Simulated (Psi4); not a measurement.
**AlH3O (AlH2(OH)) at HF/STO-3G**

What is the vertical singlet–triplet gap of AlH3O (AlH2(OH)) at HF/STO-3G? 

The calculation is run with Psi4 1.11.

8 further runs of the same task are left out: 8 that didn't finish.

## 1. The system as given

AlH3O has 5 atoms, charge 0, and is taken as a singlet. SMILES: `[H][Al]([H])[OH]`. The shape comes from GFN2-xTB, which is rough for such elements, and wasn't checked as a minimum.

Bond lengths: Al1–O4 1.636 Å, Al1–H2 1.532 Å, Al1–H3 1.531 Å, O4–H5 0.949 Å. Angles: Al1–O4–H5 179.6°, H2–Al1–O4 120.0°, H3–Al1–O4 120.0°, H2–Al1–H3 120.0°.

## 2. The energy at HF/STO-3G

Input file job.inp:

```
memory 1600 MB

molecule geom {
  Al
  H 1 1.531694
  H 1 1.531192 2 119.97083
  O 1 1.636213 3 119.99109 2 -179.99625
  H 4 0.949073 3 151.19093 1 -179.26139
  symmetry c1
  no_reorient
  no_com
}

set globals {
  basis STO-3G
  puream true
  e_convergence 1e-09
  d_convergence 1e-08
  scf_type pk
}

E, wfn = energy("hf", return_wfn=True)
```

Started as:

```sh
$ psi4 -n 1 job.inp job.out
```

job.out, shortened:

```text
[...]
  Running in c1 symmetry.
[...]
  Nuclear repulsion =   53.319658214667015
[...]
  Multiplicity = 1
[...]
  Nalpha       = 12
  Nbeta        = 12
[...]
    Number of basis functions: 17
[...]
   @RHF iter   1:  -314.52680690104302   -1.75191e+00   1.62775e-02 ADIIS/DIIS
[...]
   @RHF iter   9:  -314.58325100159288   -5.68434e-13   3.65018e-09 DIIS
[...]
    Orbital Energies [Eh]
    ---------------------
    Doubly Occupied:
       1A    -57.786421     2A    -20.065533     3A     -4.714168
       4A     -2.943636     5A     -2.942283     6A     -2.941905
       7A     -1.148084     8A     -0.572179     9A     -0.430430
      10A     -0.372342    11A     -0.310313    12A     -0.281139
[...]
  @RHF Final Energy:  -314.58325100159288
   => Energetics <=
    Nuclear Repulsion Energy =             53.3196582146670153
    One-Electron Energy =                -546.7889535940300902
    Two-Electron Energy =                 178.8860443777702471
    Total Energy =                       -314.5832510015928278
[...]
 Multipole Moments:
 ------------------------------------------------------------------------------------
     Multipole            Electronic (a.u.)      Nuclear  (a.u.)        Total (a.u.)
 ------------------------------------------------------------------------------------
 L = 1.  Multiply by 2.5417464519 to convert [e a0] to [Debye]
 Dipole X            :         -0.0021260            0.0053536            0.0032277
 Dipole Y            :         -0.3422329            0.1063599           -0.2358729
 Dipole Z            :         -0.1978507            0.0630244           -0.1348263
 Magnitude           :                                                    0.2717068
[...]
```

Run time: 4.8 s. Hardware: 1 thread of Intel Xeon at 2.50GHz (Skylake/Cascade Lake), shared host; peak memory 0.18 GiB.

## 3. The triplet, same level

Input file job.py:

```python
import psi4

psi4.set_memory(1600000000)
psi4.set_num_threads(1)
psi4.core.set_output_file('psi4.out', False)

mol = psi4.geometry("""
0 3
Al     0.51357087     0.85249325    -0.20649037
H      3.39957950     0.78845043    -0.41834757
H     -0.90899606     3.34294441    -0.58923550
O     -1.04964838    -1.73860473     0.42832532
H     -1.95450594    -3.24528337     0.78574812
units bohr
symmetry c1
no_reorient
no_com
""")

psi4.set_options({
    'basis': 'STO-3G',
    'reference': 'uhf',
    'puream': True,
    'e_convergence': 1e-09,
    'd_convergence': 1e-08,
    'scf_type': 'pk',
    'maxiter': 200,
})

e, wfn = psi4.energy('hf', return_wfn=True)
print(f'hf energy: {e:.10f} Eh')
```

Started as:

```sh
$ python job.py
```

psi4.out, shortened:

```text
[...]
  Running in c1 symmetry.
[...]
  Nuclear repulsion =   53.319648531384388
[...]
  Multiplicity = 3
[...]
  Nalpha       = 13
  Nbeta        = 11
[...]
    Number of basis functions: 17
[...]
   @UHF iter   1:  -314.20345023057280   -1.42855e+00   1.41180e-02 ADIIS/DIIS
[...]
   @UHF iter  23:  -314.31914924637124   -6.13909e-12   3.70333e-09 DIIS
[...]
   @S^2 Observed:                2.019786465E+00
[...]
    Orbital Energies [Eh]
    ---------------------
    Alpha Occupied:
       1A    -57.578651     2A    -20.493444     3A     -4.548878
       4A     -2.803957     5A     -2.773596     6A     -2.771501
       7A     -1.475984     8A     -0.800088     9A     -0.707878
      10A     -0.623781    11A     -0.385987    12A     -0.254772
      13A      0.042141
    Alpha Virtual:
      14A      0.377016    15A      0.573831    16A      0.806575
      17A      0.811500
    Beta Occupied:
[...]
  @UHF Final Energy:  -314.31914924637124
   => Energetics <=
    Nuclear Repulsion Energy =             53.3196485313843880
    One-Electron Energy =                -546.0507480785524876
    Two-Electron Energy =                 178.4119503007969172
    Total Energy =                       -314.3191492463712393
  UHF NO Occupations:
  HONO-2 :   11  A 1.9921110
  HONO-1 :   12  A 1.0000000
[...]
 Multipole Moments:
 ------------------------------------------------------------------------------------
     Multipole            Electronic (a.u.)      Nuclear  (a.u.)        Total (a.u.)
 ------------------------------------------------------------------------------------
 L = 1.  Multiply by 2.5417464519 to convert [e a0] to [Debye]
 Dipole X            :         -0.0890505           -1.1846882           -1.2737387
 Dipole Y            :         -0.1747074           -1.9403141           -2.1150215
 Dipole Z            :         -0.0139199            0.5203928            0.5064729
 Magnitude           :                                                    2.5203653
[...]
```

On the terminal:

```text
hf energy: -314.3191492464 Eh
```

It took 4.8 s on 1 thread of Intel Xeon at 2.50GHz (Skylake/Cascade Lake), shared host; peak memory 0.18 GiB.

## 4. What came out

At HF/STO-3G:

| quantity | value |
| --- | --- |
| singlet: total energy | -314.58325 Eh |
| singlet: dipole moment | 0.69 D |
| singlet: HOMO energy | -7.65 eV |
| singlet: LUMO energy | 10.01 eV |
| singlet: HOMO–LUMO gap | 17.66 eV |
| triplet: total energy | -314.31915 Eh |
| triplet: dipole moment | 6.41 D |
| triplet: ⟨S²⟩ | 2.020 |
| vertical energy of the triplet above the singlet | 7.187 eV |

**Reading.** At this shape the triplet lies 7.19 eV (166 kcal/mol) above the singlet. In a minimal basis such a difference can be off by several eV, whatever the method.
